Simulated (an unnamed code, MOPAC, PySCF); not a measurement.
Noncovalent pair: C2H4 (SMILES C=C) (first 6 atoms) with C2H2 (SMILES C#C); geometry from B3LYP-D3(BJ)/def2-TZVP, rigid monomers moved along the line of their centres of mass till C2···H9 is 4.97 Å.
(charge 0, multiplicity 1):
```xyz
10

C     -0.717    -0.188    -0.118
C      0.604    -0.087    -0.162
H     -1.357     0.685    -0.164
H     -1.213    -1.148    -0.036
H      1.243    -0.960    -0.117
H      1.099     0.873    -0.245
C      0.137     0.332     5.833
C      0.179     0.430     7.025
H      0.099     0.244     4.771
H      0.217     0.518     8.083
```

Interaction energies are E(AB) − E(A) − E(B) at the monomers' geometry in the complex; basis-set methods are counterpoise corrected. Rows marked so take none.

Cores are frozen in the correlated methods. CBS(a, b) extrapolates the correlation energy as X⁻³ and adds the Hartree–Fock energy of set b. Rows in 3-21G, 6-311+G**, 6-31G*, STO-3G carry no dispersion term and start afresh at each structure (6-31G* with six Cartesian d functions). The state that PM3, PM6 reach isn't checked.

Run with the unnamed code; MOPAC for PM3, PM6 (differences of heats of formation); PySCF for 3-21G rows, 6-311+G** rows, 6-31G* rows, STO-3G rows, the dispersion terms. Each number belongs to the level named beside it.

Other levels give for the interaction energy: PBE/def2-TZVPPD -0.18; B3LYP/def2-TZVPPD -0.15; B3LYP-D3(BJ)/def2-TZVPPD -0.22; wB97M-V/def2-TZVPPD -0.24; MP2/CBS(aug-cc-pVDZ, aug-cc-pVTZ) + ΔCCSD(T)/aug-cc-pVDZ -0.23 kcal/mol.

Question: What do these common cheap choices give for the same quantity: PM3, PM6, HF/STO-3G (no counterpoise), HF/3-21G (no counterpoise), BP86/6-31G* (no counterpoise), B3LYP/3-21G (no counterpoise), B3LYP/6-31G*, B3LYP/6-311+G** (no counterpoise)?

Answer: PM3 -0.03; PM6 -0.05; HF/STO-3G (no counterpoise) -0.05; HF/3-21G (no counterpoise) -0.19; BP86/6-31G* (no counterpoise) -0.15; B3LYP/3-21G (no counterpoise) -0.16; B3LYP/6-31G* -0.13; B3LYP/6-311+G** (no counterpoise) -0.18 kcal/mol. They span -0.19 to -0.03 kcal/mol.
